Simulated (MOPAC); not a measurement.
**PM6-DH2 run of AlO (SMILES [O]=[Al])**

What is the vertical ionisation energy of AlO at PM6-DH2? 

Program for the calculation: MOPAC 23.2.5.

11 further runs of the same task are left out: 1 that didn't finish, 10 set aside as unsound or not needed.

### Step 1. Starting point

AlO has 2 atoms, charge 0, and is taken as a doublet. SMILES: `[O]=[Al]`. Geometry: optimised at PM6-DH2.

Bond lengths: O1–Al2 1.534 Å.

### Step 2. The harmonic vibrations at PM6-DH2

Contents of input.mop:

```
THERMO UHF FORCE PM6-DH2 AUX(PRECISION=9) THREADS=1
oxoaluminum, PM6-DH2

O 0.007132 1 -0.000259 1 0.003866 1
Al -0.009901 1 0.004432 1 1.537978 1
```

Launch:

```
$ mopac input.mop
```

input.out:

```text
MOPAC v23.2.5
PM6-DH2 CALCULATION RESULTS
[...]
           Empirical Formula: O Al  =     2 atoms
      MOLECULAR POINT GROUP   :   C*v
[...]
          *                 WARNING                   *
          *                                           *
[...]
          *              END OF WARNING               *
          *                                           *
[...]
 DIPOLE           X         Y         Z       TOTAL
 POINT-CHG.     3.898     0.000     0.000     3.898
 HYBRID         0.071     0.000     0.000     0.071
 SUM            3.969     0.000     0.000     3.969
          GRADIENT NORM =   0.00148
[...]
          ZERO POINT ENERGY       1.873 KCAL/MOL
[...]
 FREQUENCY          1310.35         O 1 -- Al2        +100.0% (100.0%)    100.0%
[...]
   TEMP. (K)   PARTITION FUNCTION   H.O.F.    ENTHALPY  HEAT CAPACITY ENTROPY
                                   KCAL/MOL   CAL/MOLE    CAL/K/MOL  CAL/K/MOL
 298.00  VIB.     0.1002D+01                     6.7116     0.1427     0.0261
         ROT.     0.2905D+03                   592.1869     1.9872    13.2576
         INT.     0.2910D+03                   598.8984     2.1299    13.2837
         TRA.     0.2724D+27                  1480.4672     4.9680    37.1987
         TOT.                        6.351    2079.3656     7.0980    50.4824
 200.00  VIB.     0.1000D+01                     0.3018     0.0142     0.0017
         ROT.     0.1949D+03                   397.4409     1.9872    12.4651
[...]
           FORCE CONSTANT IN CARTESIAN COORDINATES (Millidynes/A)
    ATOM   CHEMICAL       X               Y               Z
   NUMBER   SYMBOL  FORCE CONSTANT  FORCE CONSTANT  FORCE CONSTANT
      1       O       10.160660        0.002963        0.002963
      2      Al       10.160660        0.002963        0.002963
[...]
 * JOB ENDED NORMALLY *
[...]
```

Run time: 0.06 s. Hardware: 1 thread of Arm Neoverse N1, shared host.

### Step 3. The singlet cation: a single-point energy at PM6-DH2

Contents of mol.mop:

```
PM6-DH2 1SCF DISP CHARGE=1 THREADS=1 AUX(PRECISION=6)
PM6-DH2 energy

O      0.007132 1    -0.000259 1     0.003866 1
Al    -0.009901 1     0.004432 1     1.537978 1
```

Launch:

```
$ mopac mol.mop
```

mol.out, shortened:

```text
MOPAC v23.2.5
PM6-DH2 CALCULATION RESULTS
[...]
           Empirical Formula: O Al  =     2 atoms
      MOLECULAR POINT GROUP   :   C*v
[...]
          *                 WARNING                   *
          *                                           *
[...]
          *              END OF WARNING               *
          *                                           *
[...]
     SCF FIELD WAS ACHIEVED
[...]
                              SUM =        229.78056 KCAL/MOL = FINAL HEAT OF FORMATION
          TOTAL ENERGY            =       -331.25475 EV
          ELECTRONIC ENERGY       =       -457.55324 EV
          CORE-CORE REPULSION     =        126.29849 EV
          COSMO AREA              =         78.39 SQUARE ANGSTROMS
          COSMO VOLUME            =         64.17 CUBIC ANGSTROMS
          IONIZATION POTENTIAL    =         17.214230 EV
          HOMO LUMO ENERGIES (EV) =        -17.214 -9.499
          NO. OF FILLED LEVELS    =          4
          MOLECULAR WEIGHT        =         42.9809         POINT GROUP:  C*v
[...]
                             CARTESIAN COORDINATES
   1    O        0.007132000    -0.000259000     0.003866000
   2   Al       -0.009901000     0.004432000     1.537978000
           Empirical Formula: O Al  =     2 atoms
      MOLECULAR POINT GROUP   :   C*v
[...]
              NET ATOMIC CHARGES AND DIPOLE CONTRIBUTIONS
  ATOM NO.   TYPE          CHARGE      No. of ELECS.   s-Pop       p-Pop       d-Pop
    1          O          -0.378187        6.3782     1.86292     4.51527
    2         Al           1.378187        1.6218     0.77841     0.80347     0.03994
 DIPOLE           X         Y         Z       TOTAL
 POINT-CHG.    -0.061     0.017     5.530     5.530
 HYBRID        -0.025     0.007     2.239     2.239
 SUM           -0.086     0.024     7.769     7.769
[...]
 * JOB ENDED NORMALLY *
[...]
```

Wall time 0.04 s (1 thread of Arm Neoverse N1, shared host).

### Step 4. Summary of results

At PM6-DH2:

| quantity | value |
| --- | --- |
| run 2, PM6-DH2: heat of formation | 6.4 kcal/mol |
| run 2, PM6-DH2: harmonic wavenumber | 1310 cm⁻¹ |
| run 2, PM6-DH2: zero-point energy | 7.8 kJ/mol |
| singlet cation: total energy | -12.17339 Eh |
| singlet cation: HOMO energy | -17.21 eV |
| singlet cation: LUMO energy | -9.50 eV |
| singlet cation: HOMO–LUMO gap | 7.71 eV |
| singlet cation: heat of formation | 229.8 kcal/mol |
| vertical ionisation energy (to the singlet cation) | 9.689 eV |

**Reading.** Removing an electron at fixed nuclei costs 9.69 eV (223 kcal/mol). Only the singlet of the ionised species was computed; a triplet could lie lower. The one mode (run 2, PM6-DH2) is real, so the shape is a minimum at this level.
